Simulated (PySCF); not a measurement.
Ligand series Pt(CO)3L. Gas-phase values, no solvent. One relaxed conformer stands for each flexible species; it need not be the lowest. Multiplicities are imposed; where one is given, others were not computed. Strings in code marks are SMILES.

Computed with PySCF with B3LYP-D3(BJ)/def2-TZVP // TPSS-D3(BJ)/def2-SVP. All candidates: neutral, multiplicity 1. B3LYP has the VWN-RPA correlation part, as in Gaussian. 

The HOMO–LUMO gap comes out as 4.50 eV. The HOMO is -6.94 eV. The LUMO comes out as -2.45 eV.

Problem. Name which member has these values.
A. [Pt(CO)3(H2S)]
B. `C=C`
C. `[C-]#[NH+]`
D. [Pt(CO)3(CNH)]

Solution. A, [Pt(CO)3(H2S)]. The others give [Pt(CO)3(CNH)]: 5.93 eV, -6.88 eV, -0.94 eV; `[C-]#[NH+]`: 8.99 eV, -9.00 eV, -0.01 eV; `C=C`: 7.39 eV, -7.61 eV, -0.22 eV
